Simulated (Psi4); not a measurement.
**B3LYP/def2-TZVP (sweep point 3) run of PN (phosphorus nitride)**

What is the vertical singlet–triplet gap of PN (phosphorus nitride) at B3LYP/def2-TZVP (sweep point 3)? 

Program for the calculation: Psi4 1.11.

4 further runs of the same task are left out: 4 set aside as unsound or not needed.

## Step 1: Starting point

The species is PN (2 atoms), meant as a singlet with charge 0. As SMILES, `N#P`. The bond length is the measured one.

Bond lengths: N1–P2 1.491 Å.

## Step 2: A single-point energy at B3LYP/def2-TZVP (sweep point 3)

Contents of job.dat:

```
memory 1.6 GB

molecule molecule1 {
  0 1
  N      0.00000000     0.00000000     0.00000000
  P      0.00000000     0.00000000     2.81732843
  units au
  symmetry c1
}

set {
  basis                def2-TZVP
  reference            rks
  puream               true
  scf_type             pk
  dft_radial_points    99
  dft_spherical_points 590
  d_convergence        0.0001
  e_convergence        0.0001
}

energy_value = energy("b3lyp")
print_variables()
```

On the command line:

```
$ psi4 -n 1 job.dat job.out
```

job.out:

```text
Psi4 1.11 release

   => Loading Basis Set <=

    Name: DEF2-TZVP
    Role: ORBITAL
    Keyword: BASIS

         ---------------------------------------------------------
                                   SCF
                              RKS Reference
                        1 Threads,   1525 MiB Core
         ---------------------------------------------------------

  ==> Geometry <==

    Molecular point group: c1
    Full point group: C_inf_v

    Geometry (in Bohr), charge = 0, multiplicity = 1:

       Center              X                  Y                   Z               Mass
    ------------   -----------------  -----------------  -----------------  -----------------
         N            0.000000000000     0.000000000000    -1.940182280867    14.003074004430
         P            0.000000000000     0.000000000000     0.877146149133    30.973761998420

  Running in c1 symmetry.

  Rotational constants: A = ************  B =      0.78649  C =      0.78649 [cm^-1]
  Rotational constants: A = ************  B =  23578.24836  C =  23578.24836 [MHz]
  Nuclear repulsion =   37.269350240433290

  Charge       = 0
  Multiplicity = 1
  Electrons    = 22
  Nalpha       = 11
  Nbeta        = 11

  ==> Algorithm <==

  SCF Algorithm Type is PK.
  DIIS enabled.
  MOM disabled.
  Fractional occupation disabled.
  Guess Type is SAD.
  Energy threshold   = 1.00e-04
  Density threshold  = 1.00e-04
  Integral threshold = 1.00e-12

  ==> Primary Basis <==

  Basis Set: DEF2-TZVP
    Blend: DEF2-TZVP
    Number of shells: 24
    Number of basis functions: 68
    Number of Cartesian functions: 78
    Spherical Harmonics?: true
    Max angular momentum: 3

  ==> DFT Potential <==

   => LibXC <=

    Version 7.1.2

   => Composite Functional: B3LYP <=

    B3LYP Hyb-GGA Exchange-Correlation Functional

    Deriv               =              1
    GGA                 =           TRUE
    Meta                =          FALSE

    Exchange Hybrid     =           TRUE
    MP2 Hybrid          =          FALSE

   => Exchange Functionals <=

    0.0800   Slater exchange
    0.7200         Becke 88

   => Exact (HF) Exchange <=

    0.2000               HF

   => Correlation Functionals <=

    0.1900   Vosko, Wilk & Nusair (VWN5_RPA)
    0.8100   Lee, Yang & Parr

   => LibXC Density Thresholds  <==

    XC_HYB_GGA_XC_B3LYP:  1.00E-15

   => Molecular Quadrature <=

    Radial Scheme          =       TREUTLER
    Pruning Scheme         =           NONE
    Nuclear Scheme         =       TREUTLER

    Blocking Scheme        =         OCTREE
    BS radius alpha        =              1
    Pruning alpha          =              1
    Radial Points          =             99
    Spherical Points       =            590
    Total Points           =         110443
    Total Blocks           =            908
    Max Points             =            256
    Max Functions          =             67
    Weights Tolerance      =       1.00E-15

  ==> Integral Setup <==

  Using in-core PK algorithm.
   Calculation information:
      Number of atoms:                   2
      Number of AO shells:              24
      Number of primitives:             47
      Number of atomic orbitals:        78
      Number of basis functions:        68

      Integral cutoff                 1.00e-12
      Number of threads:                 1

  Performing in-core PK
  Using 5506062 doubles for integral storage.
  We computed 43953 shell quartets total.
  Whereas there are 45150 unique shell quartets.

  ==> DiskJK: Disk-Based J/K Matrices <==

    J tasked:                  Yes
    K tasked:                  Yes
    wK tasked:                  No
    Memory [MiB]:              949
    Schwarz Cutoff:          1E-12

  Cached 100.0% of DFT collocation blocks in 0.190 [GiB].

  Minimum eigenvalue in the overlap matrix is 1.9486749303E-03.
  Reciprocal condition number of the overlap matrix is 4.4087670716E-04.
    Using symmetric orthogonalization.

  ==> Pre-Iterations <==

  SCF Guess: Superposition of Atomic Densities via on-the-fly atomic UHF (no occupation information).

   -------------------------
    Irrep   Nso     Nmo
   -------------------------
     A         68      68
   -------------------------
    Total      68      68
   -------------------------

  ==> Iterations <==

                        Total Energy        Delta E     RMS |[F,P]|

   @RKS iter SAD:  -395.62089097216057   -3.95621e+02   0.00000e+00
   @RKS iter   1:  -395.67985750653463   -5.89665e-02   1.44083e-02 ADIIS/DIIS
   @RKS iter   2:  -392.61917927645146    3.06068e+00   3.00948e-02 ADIIS/DIIS
   @RKS iter   3:  -396.10216834804100   -3.48299e+00   2.81328e-03 ADIIS/DIIS
   @RKS iter   4:  -396.11139407769423   -9.22573e-03   1.34989e-03 ADIIS/DIIS
   @RKS iter   5:  -396.11507410427896   -3.68003e-03   5.38024e-04 ADIIS/DIIS
   @RKS iter   6:  -396.11569423869253   -6.20134e-04   2.14447e-04 ADIIS/DIIS
   @RKS iter   7:  -396.11579568273226   -1.01444e-04   1.97773e-05 DIIS
   @RKS iter   8:  -396.11579659481379   -9.12082e-07   1.41286e-06 DIIS
  Energy and wave function converged.

  ==> Post-Iterations <==

   Electrons on quadrature grid:
      Ntotal   =   22.0000000184 ; deviation = 1.845e-08

    Orbital Energies [Eh]
    ---------------------

    Doubly Occupied:

       1A    -77.103629     2A    -14.351342     3A     -6.592424
       4A     -4.753408     5A     -4.753408     6A     -4.748437
       7A     -0.853801     8A     -0.498331     9A     -0.337967
      10A     -0.337967    11A     -0.330314

    Virtual:

      12A     -0.094604    13A     -0.094604    14A      0.035459
      15A      0.216735    16A      0.216735    17A      0.217372
      18A      0.252759    19A      0.252759    20A      0.287538
      21A      0.373476    22A      0.376022    23A      0.376022
      24A      0.404883    25A      0.404883    26A      0.494124
      27A      0.773648    28A      1.005329    29A      1.005329
      30A      1.144760    31A      1.144760    32A      1.174682
      33A      1.174682    34A      1.234854    35A      1.306466
      36A      1.306466    37A      1.352920    38A      1.352920
      39A      1.431850    40A      1.431850    41A      1.456211
      42A      1.502193    43A      1.502193    44A      1.745407
      45A      1.814175    46A      1.814175    47A      1.828544
      48A      2.074247    49A      2.282521    50A      2.282521
      51A      2.866300    52A      3.893125    53A      3.893125
      54A      4.005662    55A      4.005662    56A      4.187561
      57A      4.187561    58A      4.517291    59A      4.517291
      60A      4.572533    61A      4.878736    62A      4.878736
      63A      5.211773    64A      7.177166    65A      7.177166
      66A      7.661752    67A     14.746359    68A     31.374845

    Final Occupation by Irrep:
              A
    DOCC [    11 ]
    NA   [    11 ]
    NB   [    11 ]

  @RKS Final Energy:  -396.11579659481379

   => Energetics <=

    Nuclear Repulsion Energy =             37.2693502404332904
    One-Electron Energy =                -620.1418378316933513
    Two-Electron Energy =                 211.0079202471645772
    DFT Exchange-Correlation Energy =     -24.2512292507182607
    Empirical Dispersion Energy =           0.0000000000000000
    VV10 Nonlocal Energy =                  0.0000000000000000
    Total Energy =                       -396.1157965948137871

Computation Completed

Properties will be evaluated at   0.000000,   0.000000,   0.000000 [a0]

Properties computed using the SCF density matrix

 Multipole Moments:

 ------------------------------------------------------------------------------------
     Multipole            Electronic (a.u.)      Nuclear  (a.u.)        Total (a.u.)
 ------------------------------------------------------------------------------------

 L = 1.  Multiply by 2.5417464519 to convert [e a0] to [Debye]
 Dipole X            :          0.0000000            0.0000000            0.0000000
 Dipole Y            :          0.0000000            0.0000000            0.0000000
 Dipole Z            :          1.5561624           -0.4240837            1.1320787
 Magnitude           :                                                    1.1320787

 ------------------------------------------------------------------------------------

	total time  =          4 seconds =       0.07 minutes

  Variable Map:
  ----------------------------------------------------------------------------
  "CURRENT ENERGY"              =>    -396.115796594814
  "CURRENT REFERENCE ENERGY"    =>    -396.115796594814
  "DD SOLVATION ENERGY"         =>       0.000000000000
  "DFT FUNCTIONAL TOTAL ENERGY" =>    -396.115796594814
  "DFT TOTAL ENERGY"            =>    -396.115796594814
  "DFT VV10 ENERGY"             =>       0.000000000000
  "DFT XC ENERGY"               =>     -24.251229250718
  "GRID ELECTRONS ALPHA"        =>      11.000000009224
  "GRID ELECTRONS BETA"         =>      11.000000009224
  "GRID ELECTRONS TOTAL"        =>      22.000000018447
  "NUCLEAR REPULSION ENERGY"    =>      37.269350240433
  "ONE-ELECTRON ENERGY"         =>    -620.141837831693
  "PCM POLARIZATION ENERGY"     =>       0.000000000000
  "PE ENERGY"                   =>       0.000000000000
  "SCF ITERATION ENERGY"        =>    -396.115796594814
  "SCF ITERATIONS"              =>       8.000000000000
  "SCF TOTAL ENERGY"            =>    -396.115796594814
  "TWO-ELECTRON ENERGY"         =>     211.007920247165
  "XC GRID RADIAL POINTS"       =>      99.000000000000
  "XC GRID SPHERICAL POINTS"    =>     590.000000000000
  "XC GRID TOTAL POINTS"        =>  110443.000000000000

  Array Variable Map:
  ----------------------------------------------------------------------------
  "CURRENT DIPOLE"              =>       0.000000000000 ... 1.132078654416 1 by 3
  "SCF DIPOLE"                  =>       0.000000000000 ... 1.132078654416 1 by 3
  "SCF TOTAL ENERGIES"          =>    -395.620890972161 ... -396.115796594814 1 by 9

    Psi4 run time: 0:00:03.20
```

Wall time 4.8 s (1 thread of Intel Xeon Platinum 8375C at 2.90GHz (Ice Lake), shared host); peak memory 0.45 GiB.

## Step 3: The triplet, same level

Contents of calc.in:

```
memory 1.6 GB

molecule {
  0 3
  N      0.00000000     0.00000000     0.00000000
  P      0.00000000     0.00000000     2.81732843
  units bohr
  symmetry c1
}

set globals {
  reference            uks
  puream               true
  scf_type             pk
  dft_radial_points    99
  dft_spherical_points 590
  d_convergence        0.0001
  e_convergence        0.0001
  maxiter              100
}

e_tot, wfn = energy('b3lyp/def2-TZVP', return_wfn=True)
```

On the command line:

```
$ psi4 -n 1 calc.in calc.out
```

calc.out:

```text
Psi4 1.11 release

   => Loading Basis Set <=

    Name: DEF2-TZVP
    Role: ORBITAL
    Keyword: BASIS

         ---------------------------------------------------------
                                   SCF
                              UKS Reference
                        1 Threads,   1525 MiB Core
         ---------------------------------------------------------

  ==> Geometry <==

    Molecular point group: c1
    Full point group: C_inf_v

    Geometry (in Bohr), charge = 0, multiplicity = 3:

       Center              X                  Y                   Z               Mass
    ------------   -----------------  -----------------  -----------------  -----------------
         N            0.000000000000     0.000000000000    -1.940182280867    14.003074004430
         P            0.000000000000     0.000000000000     0.877146149133    30.973761998420

  Running in c1 symmetry.

  Rotational constants: A = ************  B =      0.78649  C =      0.78649 [cm^-1]
  Rotational constants: A = ************  B =  23578.24836  C =  23578.24836 [MHz]
  Nuclear repulsion =   37.269350240433290

  Charge       = 0
  Multiplicity = 3
  Electrons    = 22
  Nalpha       = 12
  Nbeta        = 10

  ==> Algorithm <==

  SCF Algorithm Type is PK.
  DIIS enabled.
  MOM disabled.
  Fractional occupation disabled.
  Guess Type is SAD.
  Energy threshold   = 1.00e-04
  Density threshold  = 1.00e-04
  Integral threshold = 1.00e-12

  ==> Primary Basis <==

  Basis Set: DEF2-TZVP
    Blend: DEF2-TZVP
    Number of shells: 24
    Number of basis functions: 68
    Number of Cartesian functions: 78
    Spherical Harmonics?: true
    Max angular momentum: 3

  ==> DFT Potential <==

   => LibXC <=

    Version 7.1.2

   => Composite Functional: B3LYP <=

    B3LYP Hyb-GGA Exchange-Correlation Functional

    Deriv               =              1
    GGA                 =           TRUE
    Meta                =          FALSE

    Exchange Hybrid     =           TRUE
    MP2 Hybrid          =          FALSE

   => Exchange Functionals <=

    0.0800   Slater exchange
    0.7200         Becke 88

   => Exact (HF) Exchange <=

    0.2000               HF

   => Correlation Functionals <=

    0.1900   Vosko, Wilk & Nusair (VWN5_RPA)
    0.8100   Lee, Yang & Parr

   => LibXC Density Thresholds  <==

    XC_HYB_GGA_XC_B3LYP:  1.00E-15

   => Molecular Quadrature <=

    Radial Scheme          =       TREUTLER
    Pruning Scheme         =           NONE
    Nuclear Scheme         =       TREUTLER

    Blocking Scheme        =         OCTREE
    BS radius alpha        =              1
    Pruning alpha          =              1
    Radial Points          =             99
    Spherical Points       =            590
    Total Points           =         110443
    Total Blocks           =            908
    Max Points             =            256
    Max Functions          =             67
    Weights Tolerance      =       1.00E-15

  ==> Integral Setup <==

  Using in-core PK algorithm.
   Calculation information:
      Number of atoms:                   2
      Number of AO shells:              24
      Number of primitives:             47
      Number of atomic orbitals:        78
      Number of basis functions:        68

      Integral cutoff                 1.00e-12
      Number of threads:                 1

  Performing in-core PK
  Using 5506062 doubles for integral storage.
  We computed 43953 shell quartets total.
  Whereas there are 45150 unique shell quartets.

  ==> DiskJK: Disk-Based J/K Matrices <==

    J tasked:                  Yes
    K tasked:                  Yes
    wK tasked:                  No
    Memory [MiB]:              949
    Schwarz Cutoff:          1E-12

  Cached 100.0% of DFT collocation blocks in 0.190 [GiB].

  Minimum eigenvalue in the overlap matrix is 1.9486749303E-03.
  Reciprocal condition number of the overlap matrix is 4.4087670716E-04.
    Using symmetric orthogonalization.

  ==> Pre-Iterations <==

  SCF Guess: Superposition of Atomic Densities via on-the-fly atomic UHF (no occupation information).

   -------------------------
    Irrep   Nso     Nmo
   -------------------------
     A         68      68
   -------------------------
    Total      68      68
   -------------------------

  ==> Iterations <==

                        Total Energy        Delta E     RMS |[F,P]|

   @UKS iter SAD:  -395.62089097216057   -3.95621e+02   0.00000e+00
   @UKS iter   1:  -395.58528871129408    3.56023e-02   1.33930e-02 ADIIS/DIIS
   @UKS iter   2:  -393.18342406178346    2.40186e+00   2.84911e-02 ADIIS/DIIS
   @UKS iter   3:  -395.95754691819241   -2.77412e+00   2.56192e-03 ADIIS/DIIS
   @UKS iter   4:  -395.96142649591167   -3.87958e-03   2.02453e-03 ADIIS/DIIS
   @UKS iter   5:  -395.97010949501629   -8.68300e-03   7.98044e-04 ADIIS/DIIS
   @UKS iter   6:  -395.97183170957817   -1.72221e-03   3.16573e-04 ADIIS/DIIS
   @UKS iter   7:  -395.97216379632067   -3.32087e-04   7.60742e-05 DIIS
   @UKS iter   8:  -395.97220514259749   -4.13463e-05   3.36216e-05 DIIS
  Energy and wave function converged.

  ==> Post-Iterations <==

   Electrons on quadrature grid:
      Nalpha   =   12.0000000161 ; deviation = 1.614e-08
      Nbeta    =   10.0000000116 ; deviation = 1.163e-08
      Ntotal   =   22.0000000278 ; deviation = 2.776e-08

   @Spin Contamination Metric:   1.603538160E-02
   @S^2 Expected:                2.000000000E+00
   @S^2 Observed:                2.016035382E+00
   @S   Expected:                1.000000000E+00
   @S   Observed:                1.000000000E+00

    Orbital Energies [Eh]
    ---------------------

    Alpha Occupied:

       1A    -77.120843     2A    -14.385043     3A     -6.603680
       4A     -4.767542     5A     -4.764565     6A     -4.761873
       7A     -0.896762     8A     -0.543955     9A     -0.402129
      10A     -0.378161    11A     -0.364481    12A     -0.181291

    Alpha Virtual:

      13A     -0.110329    14A      0.032557    15A      0.216648
      16A      0.217544    17A      0.217725    18A      0.252542
      19A      0.253191    20A      0.255954    21A      0.354274
      22A      0.355781    23A      0.361832    24A      0.383909
      25A      0.385160    26A      0.484622    27A      0.748506
      28A      0.984859    29A      0.985786    30A      1.122165
      31A      1.124261    32A      1.175083    33A      1.176418
      34A      1.209154    35A      1.309484    36A      1.309836
      37A      1.328050    38A      1.328903    39A      1.429555
      40A      1.430075    41A      1.438614    42A      1.488764
      43A      1.490352    44A      1.709140    45A      1.774087
      46A      1.777426    47A      1.783779    48A      2.026868
      49A      2.257031    50A      2.258176    51A      2.826839
      52A      3.863238    53A      3.863292    54A      3.958809
      55A      3.959300    56A      4.130839    57A      4.132769
      58A      4.466570    59A      4.467645    60A      4.505491
      61A      4.791107    62A      4.792347    63A      5.115740
      64A      7.169002    65A      7.172721    66A      7.644563
      67A     14.736728    68A     31.337801

    Beta Occupied:

       1A    -77.116267     2A    -14.359073     3A     -6.599395
       4A     -4.763201     5A     -4.758684     6A     -4.751654
       7A     -0.841033     8A     -0.459569     9A     -0.342872
      10A     -0.320072

    Beta Virtual:

      11A     -0.235417    12A     -0.087865    13A     -0.059118
      14A      0.050715    15A      0.219089    16A      0.234390
      17A      0.236177    18A      0.275038    19A      0.275643
      20A      0.295508    21A      0.367945    22A      0.380190
      23A      0.396222    24A      0.398652    25A      0.411406
      26A      0.497878    27A      0.789007    28A      1.009494
      29A      1.009501    30A      1.141794    31A      1.159334
      32A      1.187344    33A      1.189038    34A      1.242804
      35A      1.332405    36A      1.333000    37A      1.351722
      38A      1.371837    39A      1.433546    40A      1.459720
      41A      1.466250    42A      1.517382    43A      1.518461
      44A      1.750603    45A      1.806087    46A      1.825337
      47A      1.832825    48A      2.077116    49A      2.278413
      50A      2.298758    51A      2.868047    52A      3.895774
      53A      3.895780    54A      4.002951    55A      4.002988
      56A      4.179416    57A      4.195744    58A      4.522411
      59A      4.523288    60A      4.578399    61A      4.872502
      62A      4.889963    63A      5.209570    64A      7.171377
      65A      7.190826    66A      7.660001    67A     14.746171
      68A     31.366534

    Final Occupation by Irrep:
              A
    DOCC [    10 ]
    SOCC [     2 ]
    NA   [    12 ]
    NB   [    10 ]

  @UKS Final Energy:  -395.97220514259749

   => Energetics <=

    Nuclear Repulsion Energy =             37.2693502404332904
    One-Electron Energy =                -619.6881319543074369
    Two-Electron Energy =                 210.7057759812013842
    DFT Exchange-Correlation Energy =     -24.2591994099246655
    Empirical Dispersion Energy =           0.0000000000000000
    VV10 Nonlocal Energy =                  0.0000000000000000
    Total Energy =                       -395.9722051425974882

  UHF NO Occupations:
  HONO-2 :   10  A 1.9965691
  HONO-1 :   11  A 1.0000000
  HONO-0 :   12  A 1.0000000
  LUNO+0 :   13  A 0.0034309
  LUNO+1 :   14  A 0.0022674
  LUNO+2 :   15  A 0.0019348
  LUNO+3 :   16  A 0.0003936

Computation Completed

Properties will be evaluated at   0.000000,   0.000000,   0.000000 [a0]

Properties computed using the SCF density matrix

 Multipole Moments:

 ------------------------------------------------------------------------------------
     Multipole            Electronic (a.u.)      Nuclear  (a.u.)        Total (a.u.)
 ------------------------------------------------------------------------------------

 L = 1.  Multiply by 2.5417464519 to convert [e a0] to [Debye]
 Dipole X            :          0.0000000            0.0000000            0.0000000
 Dipole Y            :          0.0000000            0.0000000            0.0000000
 Dipole Z            :          0.9356302           -0.4240837            0.5115465
 Magnitude           :                                                    0.5115465

 ------------------------------------------------------------------------------------

	total time  =          5 seconds =       0.08 minutes

    Psi4 run time: 0:00:04.68
```

Wall time 6.3 s (1 thread of Intel Xeon Platinum 8375C at 2.90GHz (Ice Lake), shared host); peak memory 0.45 GiB.

## Step 4: Outcome

At B3LYP/def2-TZVP (sweep point 3):

```
                                        quantity          value
                           singlet: total energy  -396.11580 Eh
                          singlet: dipole moment         2.88 D
                            singlet: HOMO energy       -8.99 eV
                            singlet: LUMO energy       -2.57 eV
                          singlet: HOMO–LUMO gap        6.41 eV
                           triplet: total energy  -395.97221 Eh
                          triplet: dipole moment         1.30 D
     triplet: HOMO energy (highest over α and β)       -4.93 eV
                                   triplet: ⟨S²⟩          2.016
vertical energy of the triplet above the singlet       3.907 eV
```

What this shows: At this shape the triplet lies 3.91 eV (377 kJ/mol) above the singlet.
